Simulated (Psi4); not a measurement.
# AlNH3 (SMILES [NH2][AlH]) at UMN15/6-31G (sweep point 3)

What is the vertical ionisation energy of AlNH3 at UMN15/6-31G (sweep point 3)? Input form: a Python script.

The results are computed with Psi4 1.11.

## (1) The system as given

The species is AlNH3 (5 atoms), meant as a doublet with charge 0. As SMILES, `[NH2][AlH]`. The coordinates come from a PBE0-D4/def2-TZVP relaxation. This is one conformer, not always the lowest.

Bond lengths: N1–Al2 1.774 Å, N1–H3 1.007 Å, N1–H4 1.009 Å, Al2–H5 1.604 Å. Angles: N1–Al2–H5 115.7°, Al2–N1–H3 125.4°, Al2–N1–H4 124.3°, H3–N1–H4 110.2°.

## (2) The energy at UMN15/6-31G (sweep point 3)

run.py reads:

```python
import psi4

psi4.set_memory('1600 MB')
psi4.set_num_threads(1)
psi4.set_output_file('psi4.out', False)

m = psi4.geometry("""
0 2
N     -0.116600    -0.660800     0.175100
Al     0.836600     0.833900     0.120800
H      0.148500    -1.505300     0.655500
H     -1.010300    -0.782800    -0.277400
H      0.191800     2.041400    -0.715400
symmetry c1
""")

psi4.set_options({
    'basis': '6-31G',
    'reference': 'uks',
    'puream': True,
    'scf_type': 'pk',
    'dft_radial_points': 99,
    'dft_spherical_points': 590,
    'maxiter': 100,
})

E, wfn = psi4.energy('mn15', molecule=m, return_wfn=True)
print(f'mn15 energy: {E:.10f} Eh')
```

Command:

```console
$ python run.py
```

psi4.out:

```text
[...]
  Running in c1 symmetry.
[...]
  Nuclear repulsion =   46.235092034097001
[...]
  Multiplicity = 2
[...]
  Nalpha       = 12
  Nbeta        = 11
[...]
    Number of basis functions: 28
[...]
   @UKS iter   1:  -298.47432204260070   -2.95508e-01   2.68867e-02 ADIIS/DIIS
[...]
   @UKS iter   9:  -298.73049326217824   -3.25252e-09   2.97352e-07 DIIS
[...]
   @S^2 Observed:                7.526341716E-01
[...]
    Orbital Energies [Eh]
    ---------------------
    Alpha Occupied:
       1A    -55.277528     2A    -14.077944     3A     -4.054133
       4A     -2.744273     5A     -2.742436     6A     -2.738301
       7A     -0.865615     8A     -0.515416     9A     -0.474408
      10A     -0.365401    11A     -0.295978    12A     -0.196872
    Alpha Virtual:
      13A     -0.014072    14A      0.058265    15A      0.126507
      16A      0.139227    17A      0.177415    18A      0.204655
      19A      0.222964    20A      0.261558    21A      0.340431
      22A      0.770520    23A      0.850341    24A      0.866975
      25A      0.946840    26A      0.971008    27A      1.021804
[...]
  @UKS Final Energy:  -298.73049326217824
   => Energetics <=
    Nuclear Repulsion Energy =             46.2350920340970006
    One-Electron Energy =                -504.9429337415398891
    Two-Electron Energy =                 175.1144195132587527
    DFT Exchange-Correlation Energy =     -15.1370710679941549
    Empirical Dispersion Energy =           0.0000000000000000
    VV10 Nonlocal Energy =                  0.0000000000000000
    Total Energy =                       -298.7304932621782427
[...]
 Multipole Moments:
 ------------------------------------------------------------------------------------
     Multipole            Electronic (a.u.)      Nuclear  (a.u.)        Total (a.u.)
 ------------------------------------------------------------------------------------
 L = 1.  Multiply by 2.5417464519 to convert [e a0] to [Debye]
 Dipole X            :          2.1555415           -2.2703034           -0.1147619
 Dipole Y            :          1.0537839           -1.5586141           -0.5048302
 Dipole Z            :          0.7926111           -0.6584655            0.1341456
 Magnitude           :                                                    0.5348073
[...]
```

On the terminal:

```text
mn15 energy: -298.7304932622 Eh
```

Run time: 16 s. Hardware: 1 thread of Intel Xeon Platinum 8259CL at 2.50GHz (Skylake/Cascade Lake), shared host; peak memory 0.76 GiB.

## (3) The singlet cation, same level

job.py reads:

```python
import psi4

psi4.set_memory(1600000000)
psi4.set_num_threads(1)
psi4.set_output_file('psi4.out', False)

geom = psi4.geometry("""
1 1
N     -0.116600    -0.660800     0.175100
Al     0.836600     0.833900     0.120800
H      0.148500    -1.505300     0.655500
H     -1.010300    -0.782800    -0.277400
H      0.191800     2.041400    -0.715400
symmetry c1
""")

psi4.set_options({
    'reference': 'rks',
    'puream': True,
    'scf_type': 'pk',
    'dft_radial_points': 99,
    'dft_spherical_points': 590,
})

result, w = psi4.energy('mn15/6-31G', return_wfn=True)
print(f'mn15/6-31G energy: {result:.10f} Eh')
```

Command:

```console
$ python job.py
```

psi4.out:

```text
[...]
  Running in c1 symmetry.
[...]
  Nuclear repulsion =   46.235092034097001
[...]
  Multiplicity = 1
[...]
  Nalpha       = 11
  Nbeta        = 11
[...]
    Number of basis functions: 28
[...]
   @RKS iter   1:  -298.19568011976497   -1.68666e-02   2.59027e-02 ADIIS/DIIS
[...]
   @RKS iter   9:  -298.45109907733899   -1.60634e-09   3.70244e-07 DIIS
[...]
    Orbital Energies [Eh]
    ---------------------
    Doubly Occupied:
       1A    -55.607163     2A    -14.307759     3A     -4.375585
       4A     -3.065686     5A     -3.063560     6A     -3.057861
       7A     -1.087779     8A     -0.732958     9A     -0.710948
      10A     -0.606625    11A     -0.520383
[...]
  @RKS Final Energy:  -298.45109907733899
   => Energetics <=
    Nuclear Repulsion Energy =             46.2350920340970006
    One-Electron Energy =                -498.7044415317311632
    Two-Electron Energy =                 168.9996037766430277
    DFT Exchange-Correlation Energy =     -14.9813533563478263
    Empirical Dispersion Energy =           0.0000000000000000
    VV10 Nonlocal Energy =                  0.0000000000000000
    Total Energy =                       -298.4510990773389381
[...]
 Multipole Moments:
 ------------------------------------------------------------------------------------
     Multipole            Electronic (a.u.)      Nuclear  (a.u.)        Total (a.u.)
 ------------------------------------------------------------------------------------
 L = 1.  Multiply by 2.5417464519 to convert [e a0] to [Debye]
 Dipole X            :          3.2477718           -2.2703034            0.9774684
 Dipole Y            :          1.9532352           -1.5586141            0.3946211
 Dipole Z            :          1.0503014           -0.6584655            0.3918359
 Magnitude           :                                                    1.1245913
[...]
```

On the terminal:

```text
mn15/6-31G energy: -298.4510990773 Eh
```

Run time: 10 s. Hardware: 1 thread of Intel Xeon Platinum 8259CL at 2.50GHz (Skylake/Cascade Lake), shared host; peak memory 0.76 GiB.

## (4) Summary of results

At UMN15/6-31G (sweep point 3):

| quantity | value |
| --- | --- |
| doublet AlNH3: total energy | -298.73049 Eh |
| doublet AlNH3: dipole moment | 1.36 D |
| doublet AlNH3: HOMO energy (highest over α and β) | -5.36 eV |
| doublet AlNH3: LUMO energy (lowest over α and β) | -1.37 eV |
| doublet AlNH3: ⟨S²⟩ | 0.753 |
| singlet cation: total energy | -298.45110 Eh |
| singlet cation: HOMO energy | -14.16 eV |
| singlet cation: LUMO energy | -9.46 eV |
| singlet cation: HOMO–LUMO gap | 4.70 eV |
| vertical ionisation energy (to the singlet cation) | 7.603 eV |

What this shows: Removing an electron at fixed nuclei costs 7.60 eV (175 kcal/mol). Only the singlet of the ionised species was computed; a triplet could lie lower.
